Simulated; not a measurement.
This script drives the program's Python interface.

The script, `torsion_c4h5f.py`:
```python
"""Energy of C4H5F as one group turns about a bond."""

import dft as az
from ase import Atoms

atoms = Atoms(["C", "C", "C", "C", "F", "H", "H", "H", "H", "H"], positions=[
    (0.1045, 1.2657, 1.6724),
    (-0.1007, 0.3177, 0.8352),
    (-0.2842, -0.6735, -0.0006),
    (0.1767, -0.6418, -1.4375),
    (0.0972, -1.9264, -1.9511),
    (0.9861, 1.4572, 2.2005),
    (-0.7226, 2.0168, 1.8404),
    (-0.6551, -1.5776, 0.3766),
    (-0.623, -0.0523, -1.9607),
    (1.1042, -0.2368, -1.5722),
])

# relax first, so that the scan starts from a minimum
first = (
    az.Crystal.molecule_from_ase(atoms).calculation()
    .basis(gaussian="def2-SVP")
    .functional("pbe0", dispersion="d4")
    .relax(force_tolerance=0.02, max_steps=80)
)
atoms.positions = first.run(threads=1).report["positions_ang"]

start = atoms.get_dihedral(1, 2, 3, 4)
energies = {}
for turn in range(0, 360, 40):
    turned = atoms.copy()
    turned.set_dihedral(1, 2, 3, 4, start + turn, indices=[3, 4, 8, 9])
    calc = (
        az.Crystal.molecule_from_ase(turned).calculation()
        .basis(gaussian="def2-SVP")
        .functional("pbe0", dispersion="d4")
    )
    energies[round((start + turn) % 360)] = calc.run(threads=1).report["free_energy_ev"]
floor = min(energies.values())
print("dihedral C1-C2-C3-F4 (deg)   E - E(min) (kcal/mol)")
for angle, e in sorted(energies.items()):
    print(f"{angle:8d} {23.060548 * (e - floor):14.3f}  " + "#" * int(30 * (e - floor) / max(max(energies.values()) - floor, 1e-9)))
```

It is started by `python torsion_c4h5f.py`. How long does it take on 1 thread of Arm Neoverse V2 (shared host), and how much memory does it need?

It took about 65 s, with a peak of 0.26 GiB, for 10 runs of the engine.

```console
$ python torsion_c4h5f.py
dihedral C1-C2-C3-F4 (deg)   E - E(min) (kcal/mol)
       5          0.581  ########
      45          1.982  ##############################
      85          1.581  #######################
     125          0.000
     165          1.538  #######################
     205          1.331  ####################
     245          0.197  ##
     285          1.824  ###########################
     325          1.596  ########################
```

These settings explore the input space; basis and method may be short of convergence. The scan is rigid and the energies are electronic, in a modest basis. With rigid groups the curve can differ much from the relaxed path, the start wasn't checked as a minimum of this torsion, and equivalent turns needn't return to the same energy.

(Lines on the test bed's own set-up are left out of the output.)
